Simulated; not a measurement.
A first try at a ladder of basis sets of FNa (charge +1), using the program through its Python package.

The script, `run_basis.py`:
```python
# -*- coding: utf-8 -*-
"""How the energy of FNa(+) converges with the basis."""

import logging
import sys

import dft as az
from ase import Atoms

logging.basicConfig(stream=sys.stdout, format="%(name)s: %(message)s")
logger = logging.getLogger("dft_job")
logger.setLevel(logging.INFO)

FUNCTIONAL = "PBE0"
VDW = "d3bj"
CHARGE = 1

atoms = Atoms(["Na", "F"], positions=[
    (0.0, 0.0, 0.0),
    (0.0, 0.0, 2.29),
])
geometry = az.Crystal.molecule_from_ase(atoms)

model = (
    geometry.calculation()
    .functional(FUNCTIONAL, dispersion=VDW)
    .charge(CHARGE)  # electrons removed from the neutral system
    .spin("collinear", total=2)  # two spin channels
)

energies = {}
for basis in ["STO-3G", "6-31G", "6-31G*", "def2-SVP", "def2-SVPD", "def2-TZVP", "def2-TZVPP"]:
    r = model.basis(gaussian=basis).run().report
    size = r["n_frozen"] + r["n_occupied"][0] + r["n_virtual"][0]
    energies[basis] = (r["reference_energy_ev"] / 27.211386246, r["free_energy_ev"] / 27.211386246)
    logger.info(f"{basis:14s} {size:4d} orbitals  reference {energies[basis][0]:14.6f} Ha  total {energies[basis][1]:14.6f} Ha")

last = energies["def2-TZVPP"][1]
for basis, (_, total) in energies.items():
    logger.info(f"{basis:14s} lies {27.211386 * (total - last):9.4f} eV above def2-TZVPP")
```

```console
$ python run_basis.py
Traceback (most recent call last):
  File "run_basis.py", line 33, in <module>
    r = model.basis(gaussian=basis).run().report
        ~~~~~~~~~~~~~~~~~~~~~~~~~~~~~~~^^
  ...
dft.GaussianBasisError: a molecule whose nuclei and cores have a total charge of 20 cannot have a net charge of 1 together with 2 unpaired electrons
$ echo $?
1
```
(Library frames cut from the traceback.)

Why does it end like this?

The fault: the count of unpaired electrons doesn't fit the count of electrons. The change:

```diff
--- before
+++ after
@@ -27,3 +27,3 @@
     .charge(CHARGE)  # electrons removed from the neutral system
-    .spin("collinear", total=2)  # two spin channels
+    .spin("collinear", total=1)  # two spin channels
 )
```

With that change:

Running `python run_basis.py` prints:
```text
dft_job: STO-3G           14 orbitals  reference    -258.291059 Ha  total    -258.291297 Ha
dft_job: 6-31G            22 orbitals  reference    -261.601783 Ha  total    -261.602021 Ha
dft_job: 6-31G*           34 orbitals  reference    -261.607732 Ha  total    -261.607969 Ha
dft_job: def2-SVP         29 orbitals  reference    -261.482470 Ha  total    -261.482708 Ha
dft_job: def2-SVPD        41 orbitals  reference    -261.488984 Ha  total    -261.489222 Ha
dft_job: def2-TZVP        63 orbitals  reference    -261.662686 Ha  total    -261.662924 Ha
dft_job: def2-TZVPP       63 orbitals  reference    -261.662686 Ha  total    -261.662924 Ha
dft_job: STO-3G         lies   91.7466 eV above def2-TZVPP
dft_job: 6-31G          lies    1.6572 eV above def2-TZVPP
dft_job: 6-31G*         lies    1.4954 eV above def2-TZVPP
dft_job: def2-SVP       lies    4.9039 eV above def2-TZVPP
dft_job: def2-SVPD      lies    4.7267 eV above def2-TZVPP
dft_job: def2-TZVP      lies    0.0000 eV above def2-TZVPP
dft_job: def2-TZVPP     lies    0.0000 eV above def2-TZVPP
```

Reading the output:
- The drop along the ladder measures the basis error, and is no property of the molecule.
- The geometry is a force-field or estimated start, not a minimum of this method, and the last set is no limit. Much of the fall in a total is atomic energy, which cancels in bond and reaction energies.
- The run takes the species as open-shell (spin multiplicity 2), which needn't be its ground state.
- Total less reference energy is the dispersion correction.
- Totals across families of basis sets mostly measure their core functions.
- The spin state was assumed, and another may lie lower.
- Timing: 12 s on 1 thread of Arm Neoverse V1, on a shared host, peak memory 0.21 GiB.
